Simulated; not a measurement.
**Rock-salt BaO**

Method: r²SCAN (PAW).

Numerical settings: plane-wave cutoff 500 eV, 6×8×1 k mesh (along the axes of the cell as run), gaussian smearing 0.02 eV, scalar-relativistic PAW data made under PBE.

Cell: relaxed at this level.

```
Property                              Value
--------------------------------  ---------
surface energy of the (110) face  0.80 J/m²
ionisation potential of the slab    2.74 eV
```

The slab of 16 atoms is relaxed and unreconstructed.

Spin–orbit coupling is not included.

The result took roughly 23 core-minutes.
